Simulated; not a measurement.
# Molecular dynamics of ClH4NSi

The input (input.yaml):

```yaml
crystal:
  periodic: [false, false, false]
  atoms:
    - { symbol: Si, position_ang: [0.284119, -0.129687, -0.24774] }
    - { symbol: "N", position_ang: [0.970341, -0.019155, 1.491227] }
    - { symbol: H, position_ang: [1.250043, -0.902736, 1.913692] }
    - { symbol: H, position_ang: [0.74121, 0.672469, 2.211975] }
    - { symbol: H, position_ang: [1.789175, -0.070758, 0.379799] }
    - { symbol: H, position_ang: [-0.260211, 1.26617, -0.335137] }
    - { symbol: Cl, position_ang: [-1.416575, -1.363001, -0.250916] }
basis:
  gaussian: { orbitals: def2-SVP }
hamiltonian:
  xc: pbe0
  dispersion: d4
md:
  timestep: 0.5
  n_steps: 200
  ensemble: nve
  temperature: 300.0
  initial_velocities: maxwell_boltzmann
  seed: 9309
```

Launched with:

```bash
$ dft run input.yaml --threads 1 --pin off --max-ram 2048MiB --backend cpu --events-out ev --progress --plain --runs-dir out
```

It starts at the highest image of a converged band. Of that band: The profile has 2 maxima (images 3, 7) with wells between them (image 5): this band takes more than one step, which may be the mechanism or a detour left from its start path. Neighbouring images differ by up to 1.9 eV, so the band resolves the path poorly. A vibrational analysis at the climbing image gives one clearly imaginary mode, 1510i cm⁻¹: a first-order saddle point.

Output, in part (step lines, the closing report, with atoms numbered from 0):

```
md step     0: t =     0.00 fs  T =   300.0 K  F+E_penalty+E_count = -21937.77828668 eV  E_kin = 0.193890 eV  conserved = -21937.58439668 eV  (26 SCF iters)
md step     1: t =     0.50 fs  T =   293.7 K  F+E_penalty+E_count = -21937.77420690 eV  E_kin = 0.189846 eV  conserved = -21937.58436105 eV  (25 SCF iters)
md step     2: t =     1.00 fs  T =   276.4 K  F+E_penalty+E_count = -21937.76283793 eV  E_kin = 0.178654 eV  conserved = -21937.58418442 eV  (26 SCF iters)
md step     3: t =     1.50 fs  T =   252.4 K  F+E_penalty+E_count = -21937.74707083 eV  E_kin = 0.163140 eV  conserved = -21937.58393035 eV  (24 SCF iters)
md step     4: t =     2.00 fs  T =   227.8 K  F+E_penalty+E_count = -21937.73094955 eV  E_kin = 0.147248 eV  conserved = -21937.58370157 eV  (24 SCF iters)
md step     5: t =     2.50 fs  T =   208.1 K  F+E_penalty+E_count = -21937.71808555 eV  E_kin = 0.134499 eV  conserved = -21937.58358697 eV  (25 SCF iters)
md step     6: t =     3.00 fs  T =   196.0 K  F+E_penalty+E_count = -21937.71029989 eV  E_kin = 0.126686 eV  conserved = -21937.58361348 eV  (24 SCF iters)
md step     7: t =     3.50 fs  T =   191.0 K  F+E_penalty+E_count = -21937.70720692 eV  E_kin = 0.123468 eV  conserved = -21937.58373854 eV  (24 SCF iters)
[... lines left out ...]
Total energy: -21938.09442286 eV, -806.2100998655 hartree
Atom 0 at     0.143895    -0.051725    -0.743573 Å, force     1.707868     1.670287    -0.355263 eV/Å
Atom 1 at     0.872613    -0.235285     1.960778 Å, force     1.011800    -0.912876     1.693366 eV/Å
Atom 2 at     0.342887    -0.978930     2.594947 Å, force     1.590915     1.993412    -1.804364 eV/Å
Atom 3 at     1.574591     0.290719     2.581355 Å, force    -1.678286    -0.704640    -0.726601 eV/Å
Atom 4 at     1.568108    -0.742835     1.374650 Å, force    -0.771152    -0.257963     0.473689 eV/Å
Atom 5 at    -0.805808     1.147911    -0.792394 Å, force     0.124702     0.223320     0.034057 eV/Å
Atom 6 at    -1.242972    -1.303874    -0.088785 Å, force    -1.985846    -2.011540     0.685117 eV/Å
Dipole moment:     0.368149    -0.073472     0.479804 e Å
```

The steps, from the saved trajectory:

```tsv
time (fs)	T (K)	potential energy less start (eV)	conserved less start (meV/atom)
0	300	0.000	0.00
3	196	0.068	0.11
6	179	0.079	0.08
9	165	0.087	0.04
12	98	0.131	0.11
15	99	0.130	0.07
18	105	0.127	0.08
21	303	-0.001	0.16
24	930	-0.407	-0.04
27	1404	-0.712	0.25
30	1779	-0.956	-0.08
33	1921	-1.047	0.02
36	2132	-1.186	-0.22
39	1925	-1.053	-0.44
42	1434	-0.732	0.17
45	1635	-0.867	-0.59
48	1516	-0.791	-0.73
51	816	-0.332	0.21
54	958	-0.429	-0.51
57	1189	-0.579	-0.66
60	1096	-0.514	0.02
63	1269	-0.629	-0.42
66	1368	-0.694	-0.53
69	1147	-0.548	0.02
72	1236	-0.606	-0.13
75	1458	-0.749	-0.15
78	1365	-0.688	-0.01
81	1392	-0.706	-0.07
84	1259	-0.620	0.02
87	877	-0.373	0.08
90	761	-0.298	-0.04
93	716	-0.269	-0.07
96	612	-0.200	0.19
99	797	-0.321	-0.04
```

The run went to its last step. The conserved energy stayed within 0.73 meV per atom of its start (net change 0.043 meV per atom), so the integration is sound. The kinetic energy rose, since the run started high on the potential surface and went downhill. It ends in pieces (ClHSi + H3N), so much of that is their flight and rotation, not heat. A run of 0.1 ps of so small a system gives no equilibrium averages. The orbitals stay closed-shell, which can raise the energy where a bond breaks towards radicals; this wasn't checked here.

Between its relaxed ends the band would form N2–H5 and break Si1–H5. These pairs go: N2–H5 1.38 → 1.04 Å, Si1–H5 1.63 → 2.64 Å. In the last frame they stand as after the step (other bonds may differ from the relaxed reactants and products). Also parted: Si1–N2 1.87 → 2.81 Å. It ends as ClHSi + H3N. Pairs count as bonded within 1.25 times the sum of covalent radii (0.12 Å more for H–H).

Last frame:

```xyz
7
Properties=species:S:1:pos:R:3
Si 0.144 -0.052 -0.744
N 0.873 -0.235 1.961
H 0.343 -0.979 2.595
H 1.575 0.291 2.581
H 1.568 -0.743 1.375
H -0.806 1.148 -0.792
Cl -1.243 -1.304 -0.089
```

Run time: 5.5 min on 1 thread of Arm Neoverse V2, on a shared host, peak memory 0.12 GiB.
